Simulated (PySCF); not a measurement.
# Gas-phase XPS of ethylisocyanate, computed

Compound: ethylisocyanate, C3H5NO.
Atom-mapped SMILES: `[CH3:1][CH2:2][N:3]=[C:4]=[O:5]`

Theory: delta-SCF UKS SCAN, pcX-2 on the ionised atom, pcseg-1 elsewhere, spin-free X2C (PySCF 2.14.0). Vertical ΔSCF values, vacuum level as zero.

Question: List the computed XPS lines with their assignment.

Answer: 
```json
{"atom(s)": "O5", "environment": "oxygen bonded to C", "level": "O 1s", "binding energy (eV)": "539.00", "above the level's lowest (eV)": "0.00", "count": "1"}
{"atom(s)": "N3", "environment": "isocyanate nitrogen", "level": "N 1s", "binding energy (eV)": "405.77", "above the level's lowest (eV)": "0.00", "count": "1"}
{"atom(s)": "C4", "environment": "isocyanate carbon", "level": "C 1s", "binding energy (eV)": "294.60", "above the level's lowest (eV)": "+3.32", "count": "1"}
{"atom(s)": "C2", "environment": "sp3 carbon bound to nitrogen", "level": "C 1s", "binding energy (eV)": "292.77", "above the level's lowest (eV)": "+1.49", "count": "1"}
{"atom(s)": "C1", "environment": "methyl carbon", "level": "C 1s", "binding energy (eV)": "291.28", "above the level's lowest (eV)": "0.00", "count": "1"}
```

The listed C 1s values span 3.32 eV, from C1 (bonded to C and 3 H) to C4 (bonded to O (double bond) and N (double bond)). The widest gap between neighbouring values is 1.83 eV, between 292.77 and 294.60 eV. Summing the Pauling electronegativity differences to the bonded atoms, each weighted by its formal bond order, gives -1.05 for the lowest site and +2.76 for the highest; no listed site has a larger sum than the highest.

Question: Which photon energy gives electrons from O 1s of O5 a kinetic energy of 200 eV, and what is their de Broglie wavelength?

Answer: hν = 539.00 + 200 = 739.00 eV, recoil neglected; λ = 12.264 Å/√(E/eV) = 0.87 Å.

Question: Which effective nuclear charge Zeff reproduces each element's mean 1s value in the hydrogen-like formula E = 13.606 eV × Zeff²?

Answer: C (Z = 6): mean 292.9 eV, Zeff = 4.64, Z − Zeff = 1.36; N (Z = 7): mean 405.8 eV, Zeff = 5.46, Z − Zeff = 1.54; O (Z = 8): mean 539.0 eV, Zeff = 6.29, Z − Zeff = 1.71. Means run over the listed sites, weighted by atom count.

Isolated species at its PBE0-D3(BJ)/def2-SVP geometry (one conformer only).

The values belong to the conformer `[CH3:1][CH2:2][N:3]=[C:4]=[O:5]`: C1–C2–N3–C4 -7°.

Run time: the PySCF run behind this (10 atoms in its input) needed 21 s of wall time on one thread of Arm Neoverse V1, with a peak memory of 0.48 GiB. The host was shared with other jobs.
